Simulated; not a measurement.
Born–Oppenheimer molecular dynamics of BFH3N (6 atoms, charge 0, multiplicity 1). It starts from a relaxed structure.

These are results of RKS r2SCAN/def2-SVP, not measurements.

```json
{"ensemble": "NVE (Milne-controlled integrator)", "time step": "1 fs", "steps asked": "150", "starting velocities drawn for": "700 K", "masses": "H 3.016 u", "seed": "259738"}
```

Frames 10 fs apart, positions in Å, forces in eV/Å.

Velocities at 10.0 fs (Å/ps):

```
B 3.85 -2.34 2.61
H 5.44 -7.27 -5.17
F -3.18 1.86 -0.42
N -3.25 0.14 0.49
H 1.14 18.67 -5.45
H 14.76 -15.40 1.62
```

```xyz
6
Properties=species:S:1:pos:R:3:forces:R:3 time_fs=10.0 energy_less_start_eV=0.177 T=357
B -0.063 -0.047 0.002 -0.02 0.29 -0.75
H 0.061 -0.582 1.086 0.03 0.37 -0.09
F 1.023 0.500 -0.637 -0.83 -0.72 0.63
N -1.285 -0.001 -0.711 1.46 0.19 -0.57
H -2.229 -0.143 -0.440 -0.68 -0.50 0.71
H -1.226 0.168 -1.712 0.04 0.37 0.07
6
Properties=species:S:1:pos:R:3:forces:R:3 time_fs=20.0 energy_less_start_eV=0.299 T=121
B -0.054 -0.058 -0.009 -0.60 -0.11 0.38
H 0.124 -0.607 1.056 -0.10 0.30 0.09
F 0.981 0.503 -0.630 0.66 -0.18 -0.20
N -1.268 0.002 -0.710 -0.78 -0.09 -0.28
H -2.265 -0.030 -0.415 1.40 -0.39 -0.25
H -1.104 0.085 -1.717 -0.57 0.47 0.26
6
Properties=species:S:1:pos:R:3:forces:R:3 time_fs=30.0 energy_less_start_eV=0.239 T=239
B -0.079 -0.068 -0.003 1.02 0.42 0.09
H 0.148 -0.548 1.067 -0.38 -0.02 0.40
F 0.964 0.493 -0.628 0.82 -0.17 -0.15
N -1.242 0.000 -0.730 -1.02 -0.33 0.37
H -2.181 -0.052 -0.369 -0.14 -0.40 -0.12
H -1.132 0.155 -1.712 -0.30 0.50 -0.59
6
Properties=species:S:1:pos:R:3:forces:R:3 time_fs=40.0 energy_less_start_eV=0.102 T=503
B -0.054 -0.049 0.008 -1.04 0.24 -0.59
H 0.065 -0.474 1.157 -0.17 0.18 -0.56
F 0.989 0.475 -0.634 0.78 -0.08 0.12
N -1.256 -0.018 -0.753 1.36 0.15 0.08
H -2.148 -0.189 -0.354 -0.94 -0.34 0.25
H -1.266 0.342 -1.717 0.01 -0.16 0.70
6
Properties=species:S:1:pos:R:3:forces:R:3 time_fs=50.0 energy_less_start_eV=0.082 T=541
B -0.078 -0.005 -0.025 0.71 0.19 -0.09
H -0.066 -0.363 1.126 0.27 -0.16 0.01
F 1.047 0.453 -0.632 -0.53 -0.12 0.44
N -1.258 -0.041 -0.748 -1.53 0.37 -0.61
H -2.149 -0.390 -0.362 0.80 0.34 -0.16
H -1.405 0.523 -1.599 0.28 -0.62 0.40
6
Properties=species:S:1:pos:R:3:forces:R:3 time_fs=60.0 energy_less_start_eV=0.250 T=216
B -0.077 0.048 -0.070 -0.29 -0.72 0.75
H -0.119 -0.293 1.090 0.46 -0.20 0.08
F 1.085 0.427 -0.612 -0.42 0.38 -0.14
N -1.295 -0.041 -0.756 0.45 -0.32 0.67
H -2.082 -0.554 -0.356 0.22 0.58 -0.08
H -1.496 0.593 -1.490 -0.43 0.29 -1.28
6
Properties=species:S:1:pos:R:3:forces:R:3 time_fs=70.0 energy_less_start_eV=0.241 T=233
B -0.083 0.051 -0.065 0.03 -0.27 -0.15
H -0.045 -0.293 1.093 -0.05 -0.26 0.01
F 1.099 0.417 -0.596 -0.70 0.34 -0.16
N -1.310 -0.019 -0.773 1.12 0.77 -0.08
H -2.016 -0.581 -0.343 -0.77 -0.02 0.29
H -1.630 0.571 -1.545 0.36 -0.56 0.09
6
Properties=species:S:1:pos:R:3:forces:R:3 time_fs=80.0 energy_less_start_eV=0.208 T=298
B -0.083 0.027 -0.062 0.72 -0.03 0.04
H 0.019 -0.370 1.088 -0.43 -0.11 -0.25
F 1.082 0.426 -0.590 -0.20 0.34 -0.30
N -1.288 0.021 -0.768 -1.43 -0.21 -0.27
H -2.034 -0.509 -0.312 0.15 0.34 0.01
H -1.675 0.422 -1.646 1.19 -0.33 0.77
6
Properties=species:S:1:pos:R:3:forces:R:3 time_fs=90.0 energy_less_start_eV=0.060 T=584
B -0.058 -0.005 -0.067 -1.10 -0.24 -0.02
H -0.027 -0.484 1.038 0.04 0.03 0.17
F 1.059 0.452 -0.600 0.51 0.27 -0.46
N -1.299 0.040 -0.742 0.53 -0.50 1.30
H -2.088 -0.374 -0.250 0.06 0.14 -0.32
H -1.468 0.260 -1.700 -0.04 0.30 -0.68
6
Properties=species:S:1:pos:R:3:forces:R:3 time_fs=100.0 energy_less_start_eV=0.195 T=323
B -0.081 -0.049 -0.061 1.17 0.33 0.67
H -0.064 -0.589 1.024 0.43 0.26 0.08
F 1.049 0.486 -0.627 -0.99 -0.76 0.38
N -1.295 0.043 -0.702 0.37 0.08 -0.84
H -2.156 -0.225 -0.255 -0.23 -0.25 -0.31
H -1.235 0.145 -1.712 -0.75 0.35 0.02
6
Properties=species:S:1:pos:R:3:forces:R:3 time_fs=110.0 energy_less_start_eV=0.208 T=297
B -0.045 -0.069 -0.016 -0.91 0.25 -0.16
H 0.024 -0.622 1.054 0.30 0.25 0.12
F 1.003 0.488 -0.641 0.31 -0.45 0.20
N -1.273 0.045 -0.695 0.17 -0.13 -1.37
H -2.224 -0.129 -0.376 0.48 -0.29 0.04
H -1.191 0.132 -1.733 -0.36 0.36 1.17
6
Properties=species:S:1:pos:R:3:forces:R:3 time_fs=120.0 energy_less_start_eV=0.217 T=281
B -0.062 -0.065 0.020 0.13 0.12 -0.38
H 0.187 -0.571 1.105 -0.57 0.24 -0.25
F 0.968 0.467 -0.643 0.90 -0.02 0.02
N -1.244 0.034 -0.721 -0.69 -0.50 1.05
H -2.200 -0.132 -0.467 -0.28 -0.44 0.66
H -1.230 0.257 -1.686 0.50 0.60 -1.09
```

Of the whole run (150 fs, mean temperature of the second half 362 K): The conserved energy stayed within 0.022 meV per atom of its start (net change 0.001 meV per atom), so the integration is sound. Over the second half the temperature averaged 0.52 of the 700 K drawn at the start: a run that starts near a minimum puts about half its kinetic energy into the potential. A run of 0.15 ps of so small a system gives no equilibrium averages.

Time of the run: 3.6 min on 1 thread of Arm Neoverse V2 (shared host), peak memory 0.1 GiB.
